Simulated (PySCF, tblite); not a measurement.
# C₄H₁₀O: deprotonation, part 3 of 4

tblite 0.8.0 and PySCF 2.14.0. Atoms count from 0. Earlier steps stand in the parts before.

## 21. Deprotonation: M06-2X/ma-def2-TZVP

This step combines the energies above: geometries from PBE0-D3(BJ)/ma-def2-SVP, zero-point and thermal terms from GFN2-xTB.

Job settings and geometry (Å):

```
{"job": {"kind": "ac", "geom": {"xc": "PBE0", "basis": "ma-def2-SVP", "d3": "d3bj", "grid": 1}, "level": {"xc": "M06-2X", "basis": "ma-def2-TZVP", "grid": 3}}, "charge": 0, "multiplicity": 1}
C     -0.285410    -1.264851    -0.636155
C     -0.106162    -0.012268     0.219390
C     -0.478944     1.238387    -0.574605
C      1.321821     0.084470     0.736391
O     -0.922630    -0.104501     1.382032
H      0.368009    -1.242130    -1.521897
H     -0.046656    -2.164464    -0.049376
H     -1.325686    -1.352749    -0.991661
H     -0.374873     2.135203     0.054268
H      0.163581     1.356980    -1.460712
H     -1.523078     1.184127    -0.925582
H      2.036476     0.156189    -0.096850
H      1.570278    -0.803148     1.336878
H      1.436934     0.972631     1.375211
H     -1.843430    -0.167328     1.107123
```

Output (the driver's rows laid out field by field):

```text
deprotonation site by site, M06-2X/ma-def2-TZVP // PBE0-D3(BJ)/ma-def2-SVP

row 1
  formula                 C4H9O
  charge                  -1
  multiplicity            1
  smiles                  CC(C)(C)[O-]
  kept                    yes
  pieces                  1
  point_group             C3v
  atom                    4
  element                 O
  electronic              1605.45
  enthalpy                1572.6
  free_energy             1544.5
  share_gas               1.0
```

Wall time 47 s (1 thread of Arm Neoverse V2, shared host); peak memory 0.72 GiB.

Energy needed to remove a proton (kJ/mol, gas phase, 298 K for the thermal columns):

```tsv
site	product	electronic	enthalpy	free energy
O4	CC(C)(C)[O-]	1605.5	1572.6	1544.5
```

## 22. Single point (C4H10O): CAM-B3LYP-D3(BJ)/ma-def2-TZVP

Geometry: PBE0-D3(BJ)/ma-def2-SVP.

Settings changed since step 21:

```diff
@@ -1,2 +1,2 @@
-{"job": {"kind": "ac", "geom": {"xc": "PBE0", "basis": "ma-def2-SVP", "d3": "d3bj", "grid": 1}, "level": {"xc": "M06-2X", "basis": "ma-def2-TZVP", "grid": 3}}, "charge": 0, "multiplicity": 1}
+{"job": {"kind": "sp", "xc": "CAM-B3LYP", "basis": "ma-def2-TZVP", "d3": "d3bj", "grid": 2}, "charge": 0, "multiplicity": 1}
 C     -0.285410    -1.264851    -0.636155
```

The program printed:

```text
coarse grid: 11632 points
cycle   1  E = -233.5675088949  dE =  4.343e-01  |g| = 6.934e-01  |ddm| = 2.542e+00
cycle   2  E = -233.5303633870  dE =  3.715e-02  |g| = 8.699e-01  |ddm| = 1.609e+00
cycle   3  E = -233.6586488428  dE = -1.283e-01  |g| = 7.775e-02  |ddm| = 9.616e-01
cycle   4  E = -233.6596691667  dE = -1.020e-03  |g| = 2.984e-02  |ddm| = 6.710e-02
cycle   5  E = -233.6598688645  dE = -1.997e-04  |g| = 3.723e-03  |ddm| = 2.635e-02
cycle   6  E = -233.6598719179  dE = -3.053e-06  |g| = 7.424e-04  |ddm| = 4.968e-03
final grid: 109760 points
cycle   7  E = -233.6554883492  dE = -5.461e-05  |g| = 4.614e-03  |ddm| = 6.182e-02
cycle   8  E = -233.6554891348  dE = -7.856e-07  |g| = 4.267e-03  |ddm| = 9.347e-03
cycle   9  E = -233.6554934185  dE = -4.284e-06  |g| = 4.472e-04  |ddm| = 3.358e-03
cycle  10  E = -233.6554934419  dE = -2.348e-08  |g| = 2.991e-04  |ddm| = 6.683e-04
cycle  11  E = -233.6554934572  dE = -1.521e-08  |g| = 4.396e-05  |ddm| = 3.554e-04
cycle  12  E = -233.6554934575  dE = -3.663e-10  |g| = 1.496e-05  |ddm| = 6.505e-05
converged SCF energy = -233.6554934575
```

Run time: 12 s. Hardware: 1 thread of Arm Neoverse V2, shared host; peak memory 0.76 GiB.

## 23. Single point (C4H9O−): CAM-B3LYP-D3(BJ)/ma-def2-TZVP

Geometry: PBE0-D3(BJ)/ma-def2-SVP.

Job settings and geometry (Å):

```
{"job": {"kind": "sp", "xc": "CAM-B3LYP", "basis": "ma-def2-TZVP", "d3": "d3bj", "grid": 2}, "charge": -1, "multiplicity": 1}
C     -0.277841    -1.264493    -0.641995
C     -0.166782    -0.018582     0.291276
C     -0.470802     1.234430    -0.588010
C      1.327404     0.086732     0.729850
O     -0.988415    -0.104437     1.337178
H      0.387776    -1.232773    -1.528322
H     -0.042752    -2.168086    -0.054134
H     -1.322299    -1.355291    -0.985727
H     -0.375940     2.137129     0.039237
H      0.188777     1.344406    -1.472629
H     -1.517829     1.178018    -0.931298
H      2.046842     0.158401    -0.110974
H      1.579674    -0.798708     1.337836
H      1.444920     0.975120     1.373492
```

The program printed:

```text
coarse grid: 11016 points
cycle   1  E = -232.8092595067  dE =  4.078e-01  |g| = 1.042e+00  |ddm| = 2.511e+00
cycle   2  E = -228.1079469873  dE =  4.701e+00  |g| = 3.073e+00  |ddm| = 4.785e+03
cycle   3  E = -232.9469376393  dE = -4.839e+00  |g| = 6.224e-01  |ddm| = 4.785e+03
cycle   4  E = -233.0198180223  dE = -7.288e-02  |g| = 3.401e-01  |ddm| = 4.692e-01
cycle   5  E = -233.0477641032  dE = -2.795e-02  |g| = 4.739e-02  |ddm| = 5.693e-01
cycle   6  E = -233.0484008781  dE = -6.368e-04  |g| = 1.726e-02  |ddm| = 2.429e-01
cycle   7  E = -233.0484624466  dE = -6.157e-05  |g| = 1.021e-02  |ddm| = 4.774e-02
cycle   8  E = -233.0484817208  dE = -1.927e-05  |g| = 2.704e-03  |ddm| = 1.790e-02
cycle   9  E = -233.0484835603  dE = -1.839e-06  |g| = 1.310e-03  |ddm| = 1.037e-02
final grid: 104392 points
cycle  10  E = -233.0452277944  dE = -4.005e-05  |g| = 4.920e-03  |ddm| = 8.708e-02
cycle  11  E = -233.0452247339  dE =  3.060e-06  |g| = 6.515e-03  |ddm| = 1.534e-02
cycle  12  E = -233.0452325190  dE = -7.785e-06  |g| = 9.663e-04  |ddm| = 6.201e-03
cycle  13  E = -233.0452326767  dE = -1.576e-07  |g| = 2.393e-04  |ddm| = 1.853e-03
cycle  14  E = -233.0452326931  dE = -1.641e-08  |g| = 6.509e-05  |ddm| = 6.479e-04
cycle  15  E = -233.0452326942  dE = -1.160e-09  |g| = 2.060e-05  |ddm| = 1.973e-04
converged SCF energy = -233.0452326942
```

Run time: 12 s. Hardware: 1 thread of Arm Neoverse V2, shared host; peak memory 0.77 GiB.

## 24. Deprotonation: CAM-B3LYP-D3(BJ)/ma-def2-TZVP

This step combines the energies above: geometries from PBE0-D3(BJ)/ma-def2-SVP, zero-point and thermal terms from GFN2-xTB.

Job settings and geometry (Å):

```
{"job": {"kind": "ac", "geom": {"xc": "PBE0", "basis": "ma-def2-SVP", "d3": "d3bj", "grid": 1}, "level": {"xc": "CAM-B3LYP", "basis": "ma-def2-TZVP", "d3": "d3bj"}}, "charge": 0, "multiplicity": 1}
C     -0.285410    -1.264851    -0.636155
C     -0.106162    -0.012268     0.219390
C     -0.478944     1.238387    -0.574605
C      1.321821     0.084470     0.736391
O     -0.922630    -0.104501     1.382032
H      0.368009    -1.242130    -1.521897
H     -0.046656    -2.164464    -0.049376
H     -1.325686    -1.352749    -0.991661
H     -0.374873     2.135203     0.054268
H      0.163581     1.356980    -1.460712
H     -1.523078     1.184127    -0.925582
H      2.036476     0.156189    -0.096850
H      1.570278    -0.803148     1.336878
H      1.436934     0.972631     1.375211
H     -1.843430    -0.167328     1.107123
```

Output (the driver's rows laid out field by field):

```text
deprotonation site by site, CAM-B3LYP-D3(BJ)/ma-def2-TZVP // PBE0-D3(BJ)/ma-def2-SVP

row 1
  formula                 C4H9O
  charge                  -1
  multiplicity            1
  smiles                  CC(C)(C)[O-]
  kept                    yes
  pieces                  1
  point_group             C3v
  atom                    4
  element                 O
  electronic              1602.24
  enthalpy                1569.39
  free_energy             1541.28
  share_gas               1.0
```

It took 23 s on 1 thread of Arm Neoverse V2, shared host; peak memory 0.77 GiB.

Energy needed to remove a proton (kJ/mol, gas phase, 298 K for the thermal columns):

```tsv
site	product	electronic	enthalpy	free energy
O4	CC(C)(C)[O-]	1602.2	1569.4	1541.3
```

## 25. Single point (C4H10O): PBE0-D3(BJ)/6-31+G*

Geometry: PBE0-D3(BJ)/ma-def2-SVP.

Settings changed since step 24:

```diff
@@ -1,2 +1,2 @@
-{"job": {"kind": "ac", "geom": {"xc": "PBE0", "basis": "ma-def2-SVP", "d3": "d3bj", "grid": 1}, "level": {"xc": "CAM-B3LYP", "basis": "ma-def2-TZVP", "d3": "d3bj"}}, "charge": 0, "multiplicity": 1}
+{"job": {"kind": "sp", "xc": "PBE0", "basis": "6-31+G*", "d3": "d3bj", "grid": 2}, "charge": 0, "multiplicity": 1}
 C     -0.285410    -1.264851    -0.636155
```

The program printed:

```text
coarse grid: 11632 points
cycle   1  E = -233.3563106566  dE =  3.342e-01  |g| = 6.564e-01  |ddm| = 3.381e+00
cycle   2  E = -233.2769771753  dE =  7.933e-02  |g| = 9.208e-01  |ddm| = 2.927e+00
cycle   3  E = -233.4492170669  dE = -1.722e-01  |g| = 1.031e-01  |ddm| = 2.047e+00
cycle   4  E = -233.4513418470  dE = -2.125e-03  |g| = 2.617e-02  |ddm| = 1.348e-01
cycle   5  E = -233.4515066031  dE = -1.648e-04  |g| = 4.379e-03  |ddm| = 4.404e-02
cycle   6  E = -233.4515103450  dE = -3.742e-06  |g| = 1.802e-03  |ddm| = 1.159e-02
final grid: 109760 points
cycle   7  E = -233.4070693067  dE = -2.361e-05  |g| = 1.077e-02  |ddm| = 1.056e-01
cycle   8  E = -233.4070491985  dE =  2.011e-05  |g| = 1.456e-02  |ddm| = 3.073e-02
cycle   9  E = -233.4070972562  dE = -4.806e-05  |g| = 1.231e-03  |ddm| = 2.124e-02
cycle  10  E = -233.4070975659  dE = -3.097e-07  |g| = 1.922e-04  |ddm| = 1.925e-03
cycle  11  E = -233.4070975730  dE = -7.069e-09  |g| = 5.537e-05  |ddm| = 4.900e-04
converged SCF energy = -233.4070975730
```

Run time: 3 s. Hardware: 1 thread of Arm Neoverse V2, shared host; peak memory 0.54 GiB.

## 26. Single point (C₄H₉O−): PBE0-D3(BJ)/6-31+G*

Geometry: PBE0-D3(BJ)/ma-def2-SVP.

Job settings and geometry (Å):

```
{"job": {"kind": "sp", "xc": "PBE0", "basis": "6-31+G*", "d3": "d3bj", "grid": 2}, "charge": -1, "multiplicity": 1}
C     -0.277841    -1.264493    -0.641995
C     -0.166782    -0.018582     0.291276
C     -0.470802     1.234430    -0.588010
C      1.327404     0.086732     0.729850
O     -0.988415    -0.104437     1.337178
H      0.387776    -1.232773    -1.528322
H     -0.042752    -2.168086    -0.054134
H     -1.322299    -1.355291    -0.985727
H     -0.375940     2.137129     0.039237
H      0.188777     1.344406    -1.472629
H     -1.517829     1.178018    -0.931298
H      2.046842     0.158401    -0.110974
H      1.579674    -0.798708     1.337836
H      1.444920     0.975120     1.373492
```

The program printed:

```text
coarse grid: 11016 points
cycle   1  E = -232.6045738395  dE =  3.360e-01  |g| = 9.752e-01  |ddm| = 3.354e+00
cycle   2  E = -227.6904755015  dE =  4.914e+00  |g| = 3.138e+00  |ddm| = 1.705e+02
cycle   3  E = -232.7534548791  dE = -5.063e+00  |g| = 5.795e-01  |ddm| = 1.703e+02
cycle   4  E = -232.8246281353  dE = -7.117e-02  |g| = 2.504e-01  |ddm| = 1.197e+00
cycle   5  E = -232.8429389055  dE = -1.831e-02  |g| = 4.586e-02  |ddm| = 2.019e+00
cycle   6  E = -232.8431499327  dE = -2.110e-04  |g| = 3.515e-02  |ddm| = 3.882e-01
cycle   7  E = -232.8433930527  dE = -2.431e-04  |g| = 6.064e-03  |ddm| = 6.862e-02
cycle   8  E = -232.8434017591  dE = -8.706e-06  |g| = 1.618e-03  |ddm| = 1.789e-02
final grid: 104392 points
cycle   9  E = -232.8001366842  dE = -9.244e-06  |g| = 1.231e-02  |ddm| = 1.420e-01
cycle  10  E = -232.8000656754  dE =  7.101e-05  |g| = 2.247e-02  |ddm| = 1.564e-01
cycle  11  E = -232.8001679100  dE = -1.022e-04  |g| = 2.289e-03  |ddm| = 1.340e-01
cycle  12  E = -232.8001692112  dE = -1.301e-06  |g| = 2.005e-04  |ddm| = 2.040e-02
cycle  13  E = -232.8001692191  dE = -7.863e-09  |g| = 1.046e-04  |ddm| = 1.480e-03
cycle  14  E = -232.8001692217  dE = -2.629e-09  |g| = 2.172e-05  |ddm| = 5.877e-04
converged SCF energy = -232.8001692217
```

Run time: 3.1 s. Hardware: 1 thread of Arm Neoverse V2, shared host.

## 27. Deprotonation: PBE0-D3(BJ)/6-31+G*

This step combines the energies above: geometries from PBE0-D3(BJ)/ma-def2-SVP, zero-point and thermal terms from GFN2-xTB.

Job settings and geometry (Å):

```
{"job": {"kind": "ac", "geom": {"xc": "PBE0", "basis": "ma-def2-SVP", "d3": "d3bj", "grid": 1}, "level": {"xc": "PBE0", "basis": "6-31+G*", "d3": "d3bj"}}, "charge": 0, "multiplicity": 1}
C     -0.285410    -1.264851    -0.636155
C     -0.106162    -0.012268     0.219390
C     -0.478944     1.238387    -0.574605
C      1.321821     0.084470     0.736391
O     -0.922630    -0.104501     1.382032
H      0.368009    -1.242130    -1.521897
H     -0.046656    -2.164464    -0.049376
H     -1.325686    -1.352749    -0.991661
H     -0.374873     2.135203     0.054268
H      0.163581     1.356980    -1.460712
H     -1.523078     1.184127    -0.925582
H      2.036476     0.156189    -0.096850
H      1.570278    -0.803148     1.336878
H      1.436934     0.972631     1.375211
H     -1.843430    -0.167328     1.107123
```

Output (the driver's rows laid out field by field):

```text
deprotonation site by site, PBE0-D3(BJ)/6-31+G* // PBE0-D3(BJ)/ma-def2-SVP

row 1
  formula                 C4H9O
  charge                  -1
  multiplicity            1
  smiles                  CC(C)(C)[O-]
  kept                    yes
  pieces                  1
  point_group             C3v
  atom                    4
  element                 O
  electronic              1593.49
  enthalpy                1560.64
  free_energy             1532.53
  share_gas               1.0
```

Run time: 6.2 s. Hardware: 1 thread of Arm Neoverse V2, shared host.

Energy needed to remove a proton (kJ/mol, gas phase, 298 K for the thermal columns):

```tsv
site	product	electronic	enthalpy	free energy
O4	CC(C)(C)[O-]	1593.5	1560.6	1532.5
```

## 28. Single point (C₄H₁₀O): PBE0-D3(BJ)/ma-def2-SVP

Geometry: PBE0-D3(BJ)/ma-def2-SVP.

Settings changed since step 27:

```diff
@@ -1,2 +1,2 @@
-{"job": {"kind": "ac", "geom": {"xc": "PBE0", "basis": "ma-def2-SVP", "d3": "d3bj", "grid": 1}, "level": {"xc": "PBE0", "basis": "6-31+G*", "d3": "d3bj"}}, "charge": 0, "multiplicity": 1}
+{"job": {"kind": "sp", "xc": "PBE0", "basis": "ma-def2-SVP", "d3": "d3bj", "grid": 2}, "charge": 0, "multiplicity": 1}
 C     -0.285410    -1.264851    -0.636155
```

The program printed:

```text
coarse grid: 11632 points
cycle   1  E = -233.1186369933  dE =  2.876e-01  |g| = 6.361e-01  |ddm| = 3.985e+00
cycle   2  E = -233.0428356982  dE =  7.580e-02  |g| = 9.007e-01  |ddm| = 2.142e+00
cycle   3  E = -233.2048086682  dE = -1.620e-01  |g| = 9.677e-02  |ddm| = 1.451e+00
cycle   4  E = -233.2066544082  dE = -1.846e-03  |g| = 2.712e-02  |ddm| = 1.115e-01
cycle   5  E = -233.2068305966  dE = -1.762e-04  |g| = 3.964e-03  |ddm| = 3.958e-02
cycle   6  E = -233.2068335051  dE = -2.908e-06  |g| = 1.637e-03  |ddm| = 7.035e-03
final grid: 109760 points
cycle   7  E = -233.2472215010  dE = -2.940e-05  |g| = 1.077e-02  |ddm| = 7.020e-02
cycle   8  E = -233.2471998936  dE =  2.161e-05  |g| = 1.485e-02  |ddm| = 2.540e-02
cycle   9  E = -233.2472483921  dE = -4.850e-05  |g| = 1.190e-03  |ddm| = 1.513e-02
cycle  10  E = -233.2472486886  dE = -2.965e-07  |g| = 1.944e-04  |ddm| = 1.511e-03
cycle  11  E = -233.2472486961  dE = -7.480e-09  |g| = 5.500e-05  |ddm| = 3.530e-04
converged SCF energy = -233.2472486961
```

Run time: 3.9 s. Hardware: 1 thread of Arm Neoverse V2, shared host; peak memory 0.56 GiB.

## 29. Single point (C4H9O−): PBE0-D3(BJ)/ma-def2-SVP

Geometry: PBE0-D3(BJ)/ma-def2-SVP.

Job settings and geometry (Å):

```
{"job": {"kind": "sp", "xc": "PBE0", "basis": "ma-def2-SVP", "d3": "d3bj", "grid": 2}, "charge": -1, "multiplicity": 1}
C     -0.277841    -1.264493    -0.641995
C     -0.166782    -0.018582     0.291276
C     -0.470802     1.234430    -0.588010
C      1.327404     0.086732     0.729850
O     -0.988415    -0.104437     1.337178
H      0.387776    -1.232773    -1.528322
H     -0.042752    -2.168086    -0.054134
H     -1.322299    -1.355291    -0.985727
H     -0.375940     2.137129     0.039237
H      0.188777     1.344406    -1.472629
H     -1.517829     1.178018    -0.931298
H      2.046842     0.158401    -0.110974
H      1.579674    -0.798708     1.337836
H      1.444920     0.975120     1.373492
```

The program printed:

```text
coarse grid: 11016 points
cycle   1  E = -232.3654208140  dE =  2.885e-01  |g| = 9.574e-01  |ddm| = 3.969e+00
cycle   2  E = -227.4474281872  dE =  4.918e+00  |g| = 3.146e+00  |ddm| = 1.233e+03
cycle   3  E = -232.5106700523  dE = -5.063e+00  |g| = 5.556e-01  |ddm| = 1.233e+03
cycle   4  E = -232.5752859332  dE = -6.462e-02  |g| = 2.539e-01  |ddm| = 8.765e-01
cycle   5  E = -232.5933417064  dE = -1.806e-02  |g| = 4.197e-02  |ddm| = 7.114e-01
cycle   6  E = -232.5935376203  dE = -1.959e-04  |g| = 2.999e-02  |ddm| = 1.224e-01
cycle   7  E = -232.5937128236  dE = -1.752e-04  |g| = 5.679e-03  |ddm| = 4.059e-02
cycle   8  E = -232.5937207808  dE = -7.957e-06  |g| = 1.386e-03  |ddm| = 1.041e-02
final grid: 104392 points
cycle   9  E = -232.6350898869  dE = -1.468e-05  |g| = 1.208e-02  |ddm| = 6.681e-02
cycle  10  E = -232.6350226646  dE =  6.722e-05  |g| = 2.194e-02  |ddm| = 5.423e-02
cycle  11  E = -232.6351193598  dE = -9.670e-05  |g| = 1.998e-03  |ddm| = 4.183e-02
cycle  12  E = -232.6351203525  dE = -9.927e-07  |g| = 2.018e-04  |ddm| = 5.028e-03
cycle  13  E = -232.6351203613  dE = -8.838e-09  |g| = 8.790e-05  |ddm| = 6.773e-04
converged SCF energy = -232.6351203613
```

Wall time 3.7 s (1 thread of Arm Neoverse V2, shared host); peak memory 0.55 GiB.

## 30. Deprotonation: PBE0-D3(BJ)/ma-def2-SVP

This step combines the energies above: geometries from PBE0-D3(BJ)/ma-def2-SVP, zero-point and thermal terms from GFN2-xTB.

Job settings and geometry (Å):

```
{"job": {"kind": "ac", "geom": {"xc": "PBE0", "basis": "ma-def2-SVP", "d3": "d3bj", "grid": 1}, "level": {"xc": "PBE0", "basis": "ma-def2-SVP", "d3": "d3bj"}}, "charge": 0, "multiplicity": 1}
C     -0.285410    -1.264851    -0.636155
C     -0.106162    -0.012268     0.219390
C     -0.478944     1.238387    -0.574605
C      1.321821     0.084470     0.736391
O     -0.922630    -0.104501     1.382032
H      0.368009    -1.242130    -1.521897
H     -0.046656    -2.164464    -0.049376
H     -1.325686    -1.352749    -0.991661
H     -0.374873     2.135203     0.054268
H      0.163581     1.356980    -1.460712
H     -1.523078     1.184127    -0.925582
H      2.036476     0.156189    -0.096850
H      1.570278    -0.803148     1.336878
H      1.436934     0.972631     1.375211
H     -1.843430    -0.167328     1.107123
```

Output (the driver's rows laid out field by field):

```text
deprotonation site by site, PBE0-D3(BJ)/ma-def2-SVP // PBE0-D3(BJ)/ma-def2-SVP

row 1
  formula                 C4H9O
  charge                  -1
  multiplicity            1
  smiles                  CC(C)(C)[O-]
  kept                    yes
  pieces                  1
  point_group             C3v
  atom                    4
  element                 O
  electronic              1607.14
  enthalpy                1574.3
  free_energy             1546.19
  share_gas               1.0
```

Wall time 7.7 s (1 thread of Arm Neoverse V2, shared host); peak memory 0.55 GiB.

Energy needed to remove a proton (kJ/mol, gas phase, 298 K for the thermal columns):

```tsv
site	product	electronic	enthalpy	free energy
O4	CC(C)(C)[O-]	1607.1	1574.3	1546.2
```

(Continued in part 4 of 4.)
